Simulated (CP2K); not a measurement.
# PBE/TZV2P-MOLOPT-PBE-GTH (core potential) run of C2F2 (SMILES FC#CF)

Aim: the vertical ionisation energy of C2F2 at PBE/TZV2P-MOLOPT-PBE-GTH (core potential), from 2 runs. 

Program for the calculation: CP2K 2026.2.

2 further runs of the same task are left out: 1 that didn't finish, 1 set aside as unsound or not needed.

## (1) Starting point

The species is C2F2 (4 atoms), meant as a singlet with charge 0. As SMILES, `FC#CF`. Geometry: relaxed at PBE0-D4/def2-TZVP.

Bond lengths: F1–C2 1.277 Å, C2–C3 1.184 Å, C3–F4 1.277 Å. Angles: F1–C2–C3 180.0°, C2–C3–F4 180.0°.

## (2) The energy at PBE/TZV2P-MOLOPT-PBE-GTH (core potential)

File gas.inp:

```
&GLOBAL
  PROJECT gas
  RUN_TYPE ENERGY
  PRINT_LEVEL MEDIUM
&END GLOBAL

&FORCE_EVAL
  METHOD QUICKSTEP
  &DFT
    BASIS_SET_FILE_NAME BASIS_MOLOPT_UZH
    POTENTIAL_FILE_NAME POTENTIAL_UZH
    CHARGE 0
    MULTIPLICITY 1
    &QS
      METHOD GPW
      EPS_DEFAULT 1.0E-10
    &END QS
    &MGRID
      CUTOFF 400
      REL_CUTOFF 50
      NGRIDS 4
    &END MGRID
    &POISSON
      PERIODIC NONE
      POISSON_SOLVER MULTIPOLE
    &END POISSON
    &SCF
      SCF_GUESS ATOMIC
      EPS_SCF 1.0E-06
      MAX_SCF 50
      &OT ON
        MINIMIZER DIIS
        PRECONDITIONER FULL_ALL
      &END OT
      &OUTER_SCF
        EPS_SCF 1.0E-06
        MAX_SCF 8
      &END OUTER_SCF
    &END SCF
    &XC
      &XC_FUNCTIONAL PBE
      &END XC_FUNCTIONAL
    &END XC
    &PRINT
      &MOMENTS
        PERIODIC F
        REFERENCE COM
        MAX_MOMENT 1
      &END MOMENTS
      &MO_CUBES
        NLUMO 3
        NHOMO -1
        WRITE_CUBE F
      &END MO_CUBES
      &HIRSHFELD OFF
      &END HIRSHFELD
    &END PRINT
  &END DFT
  &SUBSYS
    &CELL
      ABC [angstrom] 7.3 7.3 10.7
      PERIODIC NONE
    &END CELL
    &COORD
      UNIT bohr
      F     -0.2577586     0.2418849     3.5012846
      C     -0.0636838     0.0570697     1.1020883
      C      0.1160292    -0.1141395    -1.1213635
      F      0.3101041    -0.2989547    -3.5205598
    &END COORD
    &TOPOLOGY
      &CENTER_COORDINATES
      &END CENTER_COORDINATES
    &END TOPOLOGY
    &KIND F
      BASIS_SET TZV2P-MOLOPT-PBE-GTH-q7
      POTENTIAL GTH-PBE-q7
    &END KIND
    &KIND C
      BASIS_SET TZV2P-MOLOPT-PBE-GTH-q4
      POTENTIAL GTH-PBE-q4
    &END KIND
  &END SUBSYS
&END FORCE_EVAL
```

Command:

```console
$ OMP_NUM_THREADS=1 cp2k.psmp gas.inp > gas.out
```

Output, shortened:

```text
CP2K| version string:                                       CP2K version 2026.2
[...]
 GLOBAL| Method name                                                        CP2K
[...]
 GLOBAL| Run type                                                         ENERGY
[...]
 DFT| Spin restricted Kohn-Sham (RKS) calculation                            RKS
 DFT| Multiplicity                                                             1
[...]
 DFT| Charge                                                                   0
[...]
 FUNCTIONAL| PBE:
 QS| Method:                                                                 GPW
[...]
 QS| Density cutoff [a.u.]:                                                200.0
[...]
 QS| Relative density cutoff [a.u.]:                                        25.0
[...]
                             - Atoms:                                          4
[...]
                             - Spherical basis functions:                    116
[...]
 Number of electrons:                                                         22
[...]
     1 OT DIIS     0.15E+00    0.7     0.15602550       -57.8893660430 -5.79E+01
[...]
    32 OT DIIS     0.15E+00    0.7     0.00000073       -59.7071691296 -3.41E-11
  *** SCF run converged in    32 steps ***
[...]
  Overlap energy of the core charge distribution:               0.00002129359574
  Self energy of the core charge distribution:               -155.36999200009774
  Core Hamiltonian energy:                                     44.57606944016432
  Hartree energy:                                              63.80606358681504
  Exchange-correlation energy:                                -12.71933145005991
  Total energy:                                               -59.70716912958254
[...]
                     Mulliken Population Analysis
 #  Atom  Element  Kind  Atomic population                           Net charge
       1     F        1          7.246513                             -0.246513
       2     C        2          3.753488                              0.246512
       3     C        2          3.753487                              0.246513
       4     F        1          7.246512                             -0.246512
 # Total charge                             22.000000                  0.000000
[...]
  Dipole moment [Debye]
    X=  0.3369912E-05 Y=  0.1556873E-05 Z= -0.6481206E-05  Total=      0.0000075
[...]
 WARNING : did not converge in ot_eigensolver
 number of iterations          299  exceeded maximum
 current gradient / target gradient   1.6389649033022129E-004  /    1.0000000000000001E-005
[...]
 HOMO - LUMO gap [eV] :    6.492997
 ENERGY| Total FORCE_EVAL ( QS ) energy [hartree]            -59.707169129582539
[...]
```

It took 26 s on 1 thread of Arm Neoverse V1, shared host; peak memory 0.51 GiB.

## (3) The doublet cation, same level

File calc.inp:

```
&GLOBAL
   PROJECT_NAME calc
   RUN_TYPE ENERGY
   PRINT_LEVEL MEDIUM
&END GLOBAL

&FORCE_EVAL
   METHOD Quickstep
   &DFT
      BASIS_SET_FILE_NAME BASIS_MOLOPT_UZH
      POTENTIAL_FILE_NAME POTENTIAL_UZH
      CHARGE 1
      MULTIPLICITY 2
      SPIN_POLARIZED T
      &QS
         METHOD GPW
         EPS_DEFAULT 1.0E-10
      &END QS
      ! plane-wave cutoff in Ry
      &MGRID
         CUTOFF 400
         REL_CUTOFF 50
         NGRIDS 4
      &END MGRID
      ! cluster boundary conditions
      &POISSON
         PERIODIC NONE
         POISSON_SOLVER MULTIPOLE
      &END POISSON
      ! SCF settings
      &SCF
         SCF_GUESS ATOMIC
         EPS_SCF 1.0E-06
         MAX_SCF 40
         &OT ON
            MINIMIZER DIIS
            PRECONDITIONER FULL_SINGLE_INVERSE
         &END OT
         &OUTER_SCF
            EPS_SCF 1.0E-06
            MAX_SCF 5
         &END OUTER_SCF
      &END SCF
      ! functional
      &XC
         &XC_FUNCTIONAL PBE
         &END XC_FUNCTIONAL
      &END XC
      ! extra output
      &PRINT
         &MOMENTS
            PERIODIC F
            REFERENCE COM
            MAX_MOMENT 1
         &END MOMENTS
         &MO_CUBES
            NLUMO 3
            NHOMO -1
            WRITE_CUBE F
         &END MO_CUBES
         &HIRSHFELD OFF
         &END HIRSHFELD
      &END PRINT
   &END DFT
   ! atoms, cell and kinds
   &SUBSYS
      &CELL
         ABC [angstrom] 7.3 7.3 10.7
         PERIODIC NONE
      &END CELL
      &COORD
         F      3.499750     3.793100     7.207900
         C      3.602450     3.695300     5.938300
         C      3.697550     3.604700     4.761700
         F      3.800250     3.506900     3.492100
      &END COORD
      &KIND F
         BASIS_SET TZV2P-MOLOPT-PBE-GTH-q7
         POTENTIAL GTH-PBE-q7
      &END KIND
      &KIND C
         BASIS_SET TZV2P-MOLOPT-PBE-GTH-q4
         POTENTIAL GTH-PBE-q4
      &END KIND
   &END SUBSYS
&END FORCE_EVAL
```

Command:

```console
$ OMP_NUM_THREADS=1 cp2k.psmp -i calc.inp -o calc.out
```

Output, shortened:

```text
CP2K| version string:                                       CP2K version 2026.2
[...]
 GLOBAL| Method name                                                        CP2K
[...]
 GLOBAL| Run type                                                         ENERGY
[...]
 DFT| Spin unrestricted (spin-polarized) Kohn-Sham calculation               UKS
 DFT| Multiplicity                                                             2
[...]
 DFT| Charge                                                                   1
[...]
 FUNCTIONAL| PBE:
 QS| Method:                                                                 GPW
[...]
 QS| Density cutoff [a.u.]:                                                200.0
[...]
 QS| Relative density cutoff [a.u.]:                                        25.0
[...]
                             - Atoms:                                          4
[...]
                             - Spherical basis functions:                    116
[...]
 Number of electrons:                                                         11
[...]
     1 OT DIIS     0.80E-01    1.2     0.07915793       -57.1315413561 -5.71E+01
[...]
    38 OT DIIS     0.80E-01    1.3     0.00000090       -59.3077592930 -8.01E-10
  *** SCF run converged in    38 steps ***
[...]
  Overlap energy of the core charge distribution:               0.00002129360396
  Self energy of the core charge distribution:               -155.36999200009774
  Core Hamiltonian energy:                                     43.90330457882263
  Hartree energy:                                              64.48436574667795
  Exchange-correlation energy:                                -12.32545891197404
  Total energy:                                               -59.30775929296723
[...]
                     Mulliken Population Analysis
 #  Atom  Element  Kind  Atomic population (alpha,beta) Net charge  Spin moment
       1     F        1         3.583431     3.474948    -0.058379     0.108483
       2     C        2         1.916555     1.525066     0.558379     0.391489
       3     C        2         1.916593     1.525020     0.558386     0.391573
       4     F        1         3.583421     3.474966    -0.058387     0.108455
 # Total charge and spin       11.000000    10.000000     1.000000     1.000000
[...]
 HOMO - LUMO gap [eV] :    0.519827
 ENERGY| Total FORCE_EVAL ( QS ) energy [hartree]            -59.307759292967233
[...]
```

Run time: 50 s. Hardware: 1 thread of Arm Neoverse V1, shared host; peak memory 0.64 GiB.

## (4) Outcome

Level: PBE/TZV2P-MOLOPT-PBE-GTH (core potential).

| quantity | value |
| --- | --- |
| singlet C2F2: total energy | -59.70717 Eh |
| singlet C2F2: dipole moment | 0.00 D |
| singlet C2F2: HOMO energy | -6.78 eV |
| singlet C2F2: LUMO energy | -0.28 eV |
| singlet C2F2: HOMO–LUMO gap | 6.49 eV |
| doublet cation: total energy | -59.30776 Eh |
| doublet cation: HOMO energy (highest over α and β) | -15.45 eV |
| doublet cation: LUMO energy (lowest over α and β) | -14.93 eV |
| doublet cation: ⟨S²⟩ | 0.752 |
| vertical ionisation energy (to the doublet cation) | 10.868 eV |

In words: Removing an electron at fixed nuclei costs 10.87 eV (251 kcal/mol). The negative HOMO energy of the first species, 6.78 eV, lies 4.09 eV below that difference.
